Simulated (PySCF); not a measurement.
C₃H₈FN.
Z-matrix (Å and degrees, PBE0-D3(BJ)/def2-SVP geometry), rows numbered from 1:
```
C 
C   1  1.5280
N   2  1.4516  1  114.77
C   2  1.5148  1  111.34  3  -123.06
F   4  1.3808  2  109.56  1    62.62
H   1  1.1010  2  110.69  3   -55.95
H   1  1.1020  2  111.90  3  -176.16
H   1  1.1009  2  110.17  3    63.72
H   2  1.1062  1  108.66  3   120.77
H   3  1.0176  2  110.50  1    52.32
H   3  1.0196  2  108.77  1   -64.23
H   4  1.1017  2  109.94  1  -178.74
H   4  1.1030  2  111.26  1   -57.03
```

Method used: PBE0-D3(BJ)/def2-SVP geometry optimisation, gas phase (PySCF 2.14.0).

Take the most abundant isotopes and a rigid rotor. The values belong to one conformer with, in the numbering `[CH3:1][C@H:2]([NH2:3])[CH2:4][F:5]`, C1–C2–N3–H 52° and -64°, C1–C2–C4–F5 63°.

Question: Give the principal moments of inertia and the rotational constants in cm⁻¹.

Answer: Ia = 77.28, Ib = 122.75, Ic = 153.13 u·Å²; 505379 MHz·u·Å²/I gives 6539, 4117 and 3300 MHz, that is A = 0.21813, B = 0.13733, C = 0.11009 cm⁻¹.

Question: What kind of rotor is it?

Answer: An asymmetric top; Ray's κ = -0.496.

Question: What does the inertial defect say?

Answer: Not planar: Δ = Ic − Ia − Ib = -46.91 u·Å². For a rigid frame Δ = −2 Σ m c², so Σ m c² = 23.45 u·Å² lies off the ab plane: 8.69 from hydrogen and 14.76 from heavier atoms. The atom farthest from that plane is 1.47 Å away.

Question: Give the other two planar moments, Paa and Pbb, and the rms extents of the mass along the axes.

Answer: Paa = Σ m a² = (Ib + Ic − Ia)/2 = 99.30 and Pbb = Σ m b² = (Ia + Ic − Ib)/2 = 53.83 u·Å². With the mass M = 77.06 u, the rms extents √(P/M) along a, b and c are 1.14, 0.84, 0.55 Å.

Question: Where do the levels up to J = 4 lie, in MHz?

Answer: Above 0(0,0):
J = 1: 1(0,1) 7417, 1(1,1) 9840, 1(1,0) 10656
J = 2: 2(0,2) 22078, 2(1,2) 23858, 2(1,1) 26308, 2(2,1) 33575, 2(2,0) 33749
J = 3: 3(0,3) 43681, 3(1,3) 44786, 3(1,2) 49662, 3(2,2) 55827, 3(2,1) 56651, 3(3,1) 70080, 3(3,0) 70103
J = 4: 4(0,4) 71944, 4(1,4) 72534, 4(1,3) 80538, 4(2,3) 85360, 4(2,2) 87587, 4(3,2) 100037, 4(3,1) 100199, 4(4,1) 119602, 4(4,0) 119604

Question: Which lines would a microwave search look for?

Answer: The dipole components are |μa| = 1.36 D, |μb| = 0.82 D, |μc| = 0.48 D. Intensities carry the squares of the components, which stand as 1.00 : 0.37 : 0.13 (a : b : c). Some of the stronger lines:

```csv
type,branch,"J(Ka,Kc)",MHz,lower level (cm⁻¹)
c,Q,"4(1,4) ← 4(0,4)",591,2.400
a,Q,"3(2,1) ← 3(2,2)",824,1.862
b,Q,"4(2,3) ← 4(1,4)",12826,2.419
b,Q,"3(3,0) ← 3(2,1)",13453,1.890
b,Q,"5(3,3) ← 5(2,4)",15455,4.072
b,R,"5(3,2) ← 4(4,1)",18528,3.989
c,Q,"5(4,2) ← 5(3,2)",18944,4.608
a,R,"3(1,2) ← 2(1,1)",23354,0.878
a,R,"4(3,1) ← 3(3,0)",30096,2.338
c,R,"3(2,1) ← 2(1,1)",30343,0.878
c,R,"3(2,2) ← 2(1,2)",31969,0.796
b,R,"5(1,4) ← 4(2,3)",33297,2.847
a,R,"5(1,4) ← 4(1,3)",38119,2.686
c,R,"4(3,1) ← 3(2,1)",43549,1.890
b,R,"4(4,1) ← 3(3,0)",49498,2.338
c,R,"5(2,4) ← 4(1,4)",49527,2.419
c,R,"5(3,3) ← 4(2,3)",52156,2.847
b,R,"5(5,1) ← 4(4,0)",62590,3.990
```

Question: Estimate the classical rotational partition function at 50 K, 100 K and 500 K.

Answer: Point group C1, symmetry number σ = 1; q = (√π/σ)·√((kT/h)³/(ABC)), k/h = 20836.6 MHz/K: 6320 at 50 K, 17900 at 100 K, 200000 at 500 K.

Stationary, but not proved a minimum. Zero-point vibration and centrifugal distortion are left out. A rigid rotor knows nothing of inversion at nitrogen or internal rotation, which can split or shift real lines. Quadrupole hyperfine structure (14N) is left out.

Hardware: one thread, Arm Neoverse V1 (aarch64) (shared host). Cost: 30 s of wall time, 0.45 GiB resident at most. That covers the optimisation of the geometry.
